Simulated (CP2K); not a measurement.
# A workflow on C2H5NS (SMILES [H]/N=C(/C)S), part 2 of 2

CP2K 2026.2. Earlier steps stand in the parts before.

## 4. The distorted shape: the energy at RPA@PBE/6-31G(d) (density fitting, spherical functions, lmaxn0 4, minimax 1, quadrature points 10) (run 4)

Input file job.inp:

```
&FORCE_EVAL
   METHOD Quickstep
   &DFT
      BASIS_SET_FILE_NAME ./6_31gs.basis
      POTENTIAL_FILE_NAME POTENTIAL
      AUTO_BASIS RI_AUX MEDIUM
      SORT_BASIS EXP
      CHARGE 0
      MULTIPLICITY 1
      # Quickstep
      &QS
         METHOD GAPW
         EPS_DEFAULT 1.0E-10
         LMAXN0 4
      &END QS
      &MGRID
         CUTOFF 280
         REL_CUTOFF 50
         NGRIDS 4
      &END MGRID
      &POISSON
         PERIODIC NONE
         POISSON_SOLVER MULTIPOLE
      &END POISSON
      # self-consistent field
      &SCF
         SCF_GUESS ATOMIC
         EPS_SCF 1.0E-06
         MAX_SCF 80
         ADDED_MOS 10
         &DIAGONALIZATION
            ALGORITHM STANDARD
         &END DIAGONALIZATION
         &MIXING
            METHOD DIRECT_P_MIXING
            ALPHA 0.4
         &END MIXING
      &END SCF
      &XC
         &XC_FUNCTIONAL PBE
         &END XC_FUNCTIONAL
         &WF_CORRELATION
            &RI_RPA
               QUADRATURE_POINTS 10
               MINIMAX_QUADRATURE T
               # exact exchange
               &HF
                  FRACTION 1
                  &SCREENING
                     EPS_SCHWARZ 1.0E-09
                     SCREEN_ON_INITIAL_P F
                  &END SCREENING
                  &INTERACTION_POTENTIAL
                     POTENTIAL_TYPE COULOMB
                  &END INTERACTION_POTENTIAL
                  &MEMORY
                     MAX_MEMORY 1750
                  &END MEMORY
               &END HF
            &END RI_RPA
            MEMORY 1500
            &INTEGRALS
               ERI_METHOD OS
            &END INTEGRALS
            &LOW_SCALING
            &END LOW_SCALING
         &END WF_CORRELATION
      &END XC
      # extra output
      &PRINT
         &MOMENTS
            PERIODIC F
            REFERENCE COM
            MAX_MOMENT 1
         &END MOMENTS
         &MO ON
            ENERGIES T
            OCCUPATION_NUMBERS T
            NDIGITS 6
            &EACH
               QS_SCF 0
            &END EACH
            ADD_LAST NUMERIC
         &END MO
         &HIRSHFELD OFF
         &END HIRSHFELD
      &END PRINT
   &END DFT
   # atoms, cell and kinds
   &SUBSYS
      # vacuum box
      &CELL
         ABC [angstrom] 9.9 10.9 9.7
         PERIODIC NONE
      &END CELL
      &COORD
         C      0.384317     0.844218    -0.187297
         C     -0.199183    -0.501782     0.096603
         N      0.216117    -1.531482    -0.503397
         S     -1.496883    -0.570182     1.313903
         H      0.813817     1.276218     0.719903
         H     -0.386683     1.528618    -0.549797
         H      1.316700     0.718700    -1.094000
         H     -0.267183    -2.380882    -0.215297
         H     -1.535583     0.737618     1.610903
      &END COORD
      &TOPOLOGY
         &CENTER_COORDINATES
         &END CENTER_COORDINATES
      &END TOPOLOGY
      &KIND C
         BASIS_SET 6-31Gs
         POTENTIAL ALL
      &END KIND
      &KIND N
         BASIS_SET 6-31Gs
         POTENTIAL ALL
      &END KIND
      &KIND S
         BASIS_SET 6-31Gs
         POTENTIAL ALL
      &END KIND
      &KIND H
         BASIS_SET 6-31Gs
         POTENTIAL ALL
      &END KIND
   &END SUBSYS
&END FORCE_EVAL

&GLOBAL
   PROJECT job
   RUN_TYPE ENERGY
   PRINT_LEVEL MEDIUM
&END GLOBAL
```

The run is started by

```sh
OMP_NUM_THREADS=2 cp2k.psmp job.inp > job.out
```

The program printed:

```text
CP2K| version string:                                       CP2K version 2026.2
[...]
 GLOBAL| Method name                                                        CP2K
[...]
 GLOBAL| Run type                                                         ENERGY
[...]
 DFT| Spin restricted Kohn-Sham (RKS) calculation                            RKS
 DFT| Multiplicity                                                             1
[...]
 DFT| Charge                                                                   0
[...]
 FUNCTIONAL| PBE:
 QS| Method:                                                                GAPW
[...]
 QS| Density cutoff [a.u.]:                                                140.0
[...]
 QS| Relative density cutoff [a.u.]:                                        25.0
[...]
                             - Atoms:                                          9
[...]
                             - Spherical basis functions:                     70
[...]
 Number of electrons:                                                         40
[...]
     1 P_Mix/Diag. 0.40E+00    0.9     0.51347769      -532.3288720238 -5.32E+02
[...]
    16 DIIS/Diag.  0.17E-05    1.1     0.00000082      -531.7586468945 -5.57E-12
  *** SCF run converged in    16 steps ***
[...]
  Overlap energy of the core charge distribution:               0.00000475365524
  Self energy of the core charge distribution:               -285.02093190447408
  Core Hamiltonian energy:                                   -247.89158034265583
  Hartree energy:                                              81.58013775108388
  Exchange-correlation energy:                                -10.87491981214697
[...]
  Dipole moment [Debye]
    X= -0.5053540E+00 Y=  0.1721622E+01 Z=  0.8266964E+00  Total=      1.9755483
[...]
 ENERGY| Total FORCE_EVAL ( QS ) energy [hartree]           -531.405841214342786
[...]
```

It took 28 s on 2 threads of Intel Xeon at 2.60GHz (Ice Lake), shared host; peak memory 0.85 GiB.

Run 5 isn't shown in full; the table further down has it.

## 5. The distorted shape: a single-point energy at RPA@PBE/6-31G(d) (density fitting, spherical functions, lmaxn0 6, minimax 1, quadrature points 10) (run 6)

Input file qs.inp:

```
&GLOBAL
  PROJECT qs
  RUN_TYPE ENERGY
  PRINT_LEVEL MEDIUM
&END GLOBAL
&FORCE_EVAL
  METHOD Quickstep
  &DFT
    BASIS_SET_FILE_NAME ./6_31gs.basis
    POTENTIAL_FILE_NAME POTENTIAL
    AUTO_BASIS RI_AUX MEDIUM
    SORT_BASIS EXP
    CHARGE 0
    MULTIPLICITY 1
    # Quickstep
    &QS
      METHOD GAPW
      EPS_DEFAULT 1.0E-10
      LMAXN0 6
    &END QS
    # real-space grids
    &MGRID
      CUTOFF 280
      REL_CUTOFF 50
      NGRIDS 4
    &END MGRID
    &POISSON
      PERIODIC NONE
      POISSON_SOLVER MULTIPOLE
    &END POISSON
    # self-consistent field
    &SCF
      SCF_GUESS ATOMIC
      EPS_SCF 1.0E-06
      MAX_SCF 80
      ADDED_MOS 10
      &DIAGONALIZATION
        ALGORITHM STANDARD
      &END DIAGONALIZATION
      &MIXING
        METHOD DIRECT_P_MIXING
        ALPHA 0.4
      &END MIXING
    &END SCF
    &XC
      &XC_FUNCTIONAL PBE
      &END XC_FUNCTIONAL
      # correlation from orbitals
      &WF_CORRELATION
        &RI_RPA
          QUADRATURE_POINTS 10
          MINIMAX_QUADRATURE T
          &HF
            FRACTION 1
            &SCREENING
              EPS_SCHWARZ 1.0E-09
              SCREEN_ON_INITIAL_P F
            &END SCREENING
            &INTERACTION_POTENTIAL
              POTENTIAL_TYPE COULOMB
            &END INTERACTION_POTENTIAL
            &MEMORY
              MAX_MEMORY 1750
            &END MEMORY
          &END HF
        &END RI_RPA
        MEMORY 1500
        &INTEGRALS
          ERI_METHOD OS
        &END INTEGRALS
        &LOW_SCALING
        &END LOW_SCALING
      &END WF_CORRELATION
    &END XC
    # extra output
    &PRINT
      &MOMENTS
        PERIODIC F
        REFERENCE COM
        MAX_MOMENT 1
      &END MOMENTS
      &MO ON
        ENERGIES T
        OCCUPATION_NUMBERS T
        NDIGITS 6
        &EACH
          QS_SCF 0
        &END EACH
        ADD_LAST NUMERIC
      &END MO
      &HIRSHFELD OFF
      &END HIRSHFELD
    &END PRINT
  &END DFT
  # structure
  &SUBSYS
    # box in angstrom
    &CELL
      ABC [angstrom] 9.9 10.9 9.7
      PERIODIC NONE
    &END CELL
    &COORD
      C      0.384317     0.844218    -0.187297
      C     -0.199183    -0.501782     0.096603
      N      0.216117    -1.531482    -0.503397
      S     -1.496883    -0.570182     1.313903
      H      0.813817     1.276218     0.719903
      H     -0.386683     1.528618    -0.549797
      H      1.316700     0.718700    -1.094000
      H     -0.267183    -2.380882    -0.215297
      H     -1.535583     0.737618     1.610903
    &END COORD
    &TOPOLOGY
      &CENTER_COORDINATES
      &END CENTER_COORDINATES
    &END TOPOLOGY
    &KIND C
      BASIS_SET 6-31Gs
      POTENTIAL ALL
    &END KIND
    &KIND N
      BASIS_SET 6-31Gs
      POTENTIAL ALL
    &END KIND
    &KIND S
      BASIS_SET 6-31Gs
      POTENTIAL ALL
    &END KIND
    &KIND H
      BASIS_SET 6-31Gs
      POTENTIAL ALL
    &END KIND
  &END SUBSYS
&END FORCE_EVAL
```

The run is started by

```sh
OMP_NUM_THREADS=2 cp2k.psmp -i qs.inp > qs.out 2>&1
```

The program printed:

```text
CP2K| version string:                                       CP2K version 2026.2
[...]
 GLOBAL| Method name                                                        CP2K
[...]
 GLOBAL| Run type                                                         ENERGY
[...]
 DFT| Spin restricted Kohn-Sham (RKS) calculation                            RKS
 DFT| Multiplicity                                                             1
[...]
 DFT| Charge                                                                   0
[...]
 FUNCTIONAL| PBE:
 QS| Method:                                                                GAPW
[...]
 QS| Density cutoff [a.u.]:                                                140.0
[...]
 QS| Relative density cutoff [a.u.]:                                        25.0
[...]
                             - Atoms:                                          9
[...]
                             - Spherical basis functions:                     70
[...]
 Number of electrons:                                                         40
[...]
     1 P_Mix/Diag. 0.40E+00    0.8     0.51347769      -532.3288720238 -5.32E+02
[...]
    16 DIIS/Diag.  0.17E-05    0.8     0.00000082      -531.7586468945 -6.14E-12
  *** SCF run converged in    16 steps ***
[...]
  Overlap energy of the core charge distribution:               0.00000475365524
  Self energy of the core charge distribution:               -285.02093190447408
  Core Hamiltonian energy:                                   -247.89158034265574
  Hartree energy:                                              81.58013775108327
  Exchange-correlation energy:                                -10.87491981214703
[...]
  Dipole moment [Debye]
    X= -0.5053540E+00 Y=  0.1721622E+01 Z=  0.8266964E+00  Total=      1.9755483
[...]
 ENERGY| Total FORCE_EVAL ( QS ) energy [hartree]           -531.405841214342900
[...]
```

Run time: 27 s. Hardware: 2 threads of Intel Xeon at 2.60GHz (Ice Lake), shared host; peak memory 0.86 GiB.

## 6. The series

```
run                                                                                             level  lmaxn0              cell       partner  energy (Eh)  dipole moment (D)  HOMO energy (eV)  LUMO energy (eV)  wall time
  1  RPA@PBE/6-31G* (density fitting, spherical functions, lmaxn0 2, minimax 1, quadrature points 10)       2  (9.7, 10.9, 9.6)          base  -531.424060               1.96             -5.94             -0.77       27 s
  2  RPA@PBE/6-31G* (density fitting, spherical functions, lmaxn0 2, minimax 1, quadrature points 10)       2  (9.9, 10.9, 9.7)  C1–H7 1.31 Å  -531.405764               1.98             -5.97             -0.79       28 s
  3  RPA@PBE/6-31G* (density fitting, spherical functions, lmaxn0 4, minimax 1, quadrature points 10)       4  (9.7, 10.9, 9.6)          base  -531.424155               1.96             -5.94             -0.77       28 s
  4  RPA@PBE/6-31G* (density fitting, spherical functions, lmaxn0 4, minimax 1, quadrature points 10)       4  (9.9, 10.9, 9.7)  C1–H7 1.31 Å  -531.405841               1.98             -5.97             -0.79       28 s
  5  RPA@PBE/6-31G* (density fitting, spherical functions, lmaxn0 6, minimax 1, quadrature points 10)       6  (9.7, 10.9, 9.6)          base  -531.424155               1.96             -5.94             -0.77       27 s
  6  RPA@PBE/6-31G* (density fitting, spherical functions, lmaxn0 6, minimax 1, quadrature points 10)       6  (9.9, 10.9, 9.7)  C1–H7 1.31 Å  -531.405841               1.98             -5.97             -0.79       27 s
```

## 7. What came out

The summary covers parts 1 to 2.

```
                                                                       quantity          value
                                           distorted shape, run 6: total energy  -531.40584 Eh
distorted shape, run 6: dipole moment (of the density that the program reports)         1.98 D
                   distorted shape, run 6: HOMO energy (PBE Kohn–Sham orbitals)       -5.97 eV
                   distorted shape, run 6: LUMO energy (PBE Kohn–Sham orbitals)       -0.79 eV
                 distorted shape, run 6: HOMO–LUMO gap (PBE Kohn–Sham orbitals)        5.18 eV
                                 distorted shape, run 6: RPA correlation energy     -878.9 mEh
```

All runs together took 2.7 min, the longest 28 s.
